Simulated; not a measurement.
**One shape, several levels: C2H2O (oxirene)**

We compute a comparison of 6 runs (CAM-B3LYP/STO-3G, PBE/STO-3G, UPBE0/STO-3G, wB97M-V/STO-3G, wB97X/STO-3G, MP2/STO-3G) of C2H2O (oxirene). 

The calculation is run with an electronic-structure code.

53 further runs of the same task are left out: 2 that didn't finish, 51 set aside as unsound or not needed.

### Step 1. The structure to begin with

C2H2O has 5 atoms, charge 0, and is taken as a singlet. SMILES: `C1=CO1`. The H5–C2 distance was set to 2.678 Å, away from the relaxed value. At this shape a bond of the SMILES string is far longer than usual.

Bond lengths: C1–C2 1.260 Å, C1–O3 1.481 Å, C2–O3 1.480 Å, C1–H4 1.071 Å. Angles: C1–C2–O3 64.8°, C2–C1–O3 64.8°, C1–O3–C2 50.4°, C2–C1–H4 162.0°, O3–C1–H4 133.2°.

### Step 2. A single-point energy at CAM-B3LYP/STO-3G (run 1)

The input, input.yaml:

```yaml
crystal:
  periodic: [false, false, false]
  atoms:
    - {symbol: C, position_ang: [-1.612556, -1.328639, -0.650502]}
    - {symbol: C, position_ang: [-0.601246, -0.734809, -0.190552]}
    - {symbol: O, position_ang: [-0.660556, -2.187139, 0.090198]}
    - {symbol: H, position_ang: [-2.540896, -1.523709, -1.148542]}
    - {symbol: H, position_ang: [1.168330, 1.179640, 0.424140]}
basis:
  gaussian:
    orbitals: STO-3G
magnetization:
  spin_polarized: false
hamiltonian:
  xc: {name: CAM-B3LYP}
accuracy: high
```

Started as:

```bash
$ dft run input.yaml --threads 1 --pin off --max-ram 3480MiB --events-out events.jsonl --progress --plain --runs-dir runs
```

Standard output:

```text
Warning: RAYON_NUM_THREADS=1 ignored (pool sized by the plan → 1); use --threads N
Functional definition: CAM-B3LYP
  name "CAM-B3LYP"
  parameter alpha = 0.19
  parameter beta = 0.46
  parameter omega = 0.33/bohr
  parameter ac = 0.81
  exchange = (1 - alpha - beta)*b88_x + beta*b88_x_sr(omega) + alpha*exact_x + beta*exact_x_lr(omega)
  correlation = (1 - ac)*vwn5_c + ac*lyp_c
303 factors; integrals over basis functions are off by at most 2.8e-8 eV
152 factors; integrals over basis functions are off by at most 8.5e-10 eV
mean field evaluation 1: about -4070.9311 eV, gradient 2.6e1 eV
mean field evaluation 2: about -4067.5387 eV, gradient 5.1e1 eV
mean field evaluation 4: about -4077.0494 eV, gradient 1.9e1 eV
mean field evaluation 8: about -4077.0242 eV, gradient 1.9e1 eV
mean field evaluation 16: about -4084.1933 eV, gradient 3.2e-4 eV
mean field -4084.19325742 eV, -150.0913338446 hartree, gradient 2.4e-8 eV, S^2 0.000000; 0 other end points of the search recorded, 0 dependent functions left out
reference -4084.19327017 eV, -150.0913343131 hartree; 11, 11 occupied and 6, 6 virtual orbitals, 303 factors
Total energy: -4084.19327017 eV, -150.0913343131 hartree
```

Wall time 1.3 s (1 thread of Arm Neoverse V1, shared host); peak memory 0.092 GiB.

### Step 3. A single-point energy at PBE/STO-3G (run 2)

The input, molecule.yaml:

```yaml
crystal:
  periodic: [false, false, false]
  atoms:
    - {symbol: C, position_ang: [-1.612556, -1.328639, -0.650502]}
    - {symbol: C, position_ang: [-0.601246, -0.734809, -0.190552]}
    - {symbol: O, position_ang: [-0.660556, -2.187139, 0.090198]}
    - {symbol: H, position_ang: [-2.540896, -1.523709, -1.148542]}
    - {symbol: H, position_ang: [1.168330, 1.179640, 0.424140]}
basis:
  gaussian:
    orbitals: STO-3G
accuracy: high
hamiltonian:
  xc: {name: PBE}
magnetization:
  spin_polarized: false
  initial_magnetization: 0
```

Started as:

```bash
$ dft run molecule.yaml --threads 1 --pin off --max-ram 3480MiB --events-out events.jsonl --progress --plain --runs-dir runs
```

Standard output:

```text
Warning: RAYON_NUM_THREADS=1 ignored (pool sized by the plan → 1); use --threads N
Functional definition: PBE
  name "PBE"
  parameter kappa = 0.804
  parameter beta = 0.06672455060314922
  exchange = pbe_x(kappa = kappa, mu = beta*pi^2/3)
  correlation = pbe_c(beta = beta)
303 factors; integrals over basis functions are off by at most 2.8e-8 eV
mean field evaluation 1: about -4065.4498 eV, gradient 4.4e1 eV
mean field evaluation 2: about -3978.2539 eV, gradient 1.2e2 eV
mean field evaluation 4: about -4075.6296 eV, gradient 1.9e1 eV
mean field evaluation 8: about -4075.6296 eV, gradient 1.9e1 eV
mean field evaluation 16: about -4083.5803 eV, gradient 7.0e-2 eV
mean field evaluation 32: about -4083.5760 eV, gradient 4.3e-6 eV
mean field -4083.57604886 eV, -150.0686518483 hartree, gradient 6.2e-9 eV, S^2 0.000000; 2 other end points of the search recorded, 0 dependent functions left out
reference -4083.57605058 eV, -150.0686519115 hartree; 11, 11 occupied and 6, 6 virtual orbitals, 303 factors
Total energy: -4083.57605058 eV, -150.0686519115 hartree
```

Wall time 2.1 s (1 thread of Arm Neoverse V1, shared host).

Runs 3 to 5 aren't shown in full; the table further down has their settings and results.

### Step 4. A single-point energy at MP2/STO-3G (run 6)

The input, in.yaml:

```yaml
crystal:
  periodic: [false, false, false]
  atoms:
    - {symbol: C, position_ang: [-1.612556, -1.328639, -0.650502]}
    - {symbol: C, position_ang: [-0.601246, -0.734809, -0.190552]}
    - {symbol: O, position_ang: [-0.660556, -2.187139, 0.090198]}
    - {symbol: H, position_ang: [-2.540896, -1.523709, -1.148542]}
    - {symbol: H, position_ang: [1.168330, 1.179640, 0.424140]}
basis:
  gaussian:
    orbitals: STO-3G
accuracy: high
correlation:
  method: mp2
  frozen_orbitals: {C: 1, H: 0, O: 1}
```

Started as:

```bash
$ dft run in.yaml --threads 1 --pin off --max-ram 3480MiB --events-out events.jsonl --progress --plain --runs-dir runs
```

Standard output, cut to the lines that bear on the results:

```text
Warning: RAYON_NUM_THREADS=1 ignored (pool sized by the plan → 1); use --threads N
Functional definition: HF
  name "HF"
[...]
303 factors; integrals over basis functions are off by at most 2.8e-8 eV
[...]
mean field -4061.35328217 eV, -149.2519802356 hartree, gradient 2.5e-8 eV, S^2 0.000000; 6 other end points of the search recorded, 0 dependent functions left out; unrestricted orbitals would lower it
unrestricted determinant -4066.68755273 eV, -149.4480110630 hartree, S^2 1.4678
3 core orbitals not correlated: weight in the atoms' cores, before any rotation towards them, 1.000 or more for the frozen orbitals, at most 0.000 for the correlated occupied ones
reference -4061.35328217 eV, -149.2519802356 hartree; 8, 8 occupied and 6, 6 virtual orbitals, 303 factors
second order -7.62106323 eV of doubles, -0.00000000 eV of singles
Total energy: -4068.97434540 eV, -149.5320491437 hartree
```

It took 0.2 s on 1 thread of Arm Neoverse V1, shared host.

### Step 5. The series

```csv
run,level,frozen core orbitals,energy (Eh),wall time
1,CAM-B3LYP/STO-3G,–,-150.091334,1.3 s
2,PBE/STO-3G,–,-150.068652,2.1 s
3,UPBE0/STO-3G,–,-150.134353,3.3 s
4,wB97M-V/STO-3G,–,-150.168915,16 s
5,wB97X/STO-3G,–,-150.143406,4.5 s
6,MP2/STO-3G,3,-149.532049,0.2 s
```

### Step 6. Results

| quantity | value |
| --- | --- |
| run 6: total energy | -149.53205 Eh |
| run 6: correlation energy (3 core orbitals frozen) | -280.1 mEh |

Totals of different functionals can't be ranked against each other. In run 6 the log says that unrestricted orbitals would lower the reference, so the values rest on an unstable closed-shell determinant (other closed-shell runs at this shape may share the fault). In runs 1, 2, 3, 4, 5, 6 the basis is minimal, so the values are rough. In runs 1, 2, 4, 5, 6 a closed-shell determinant meets a far-stretched bond, which it describes badly. Spin contamination of the reference: run 3 ⟨S²⟩ = 1.00. Where it is this large, the reference is a mixture of spin states, and values that rest on it are in doubt. All runs together took 27 s, the longest 16 s.
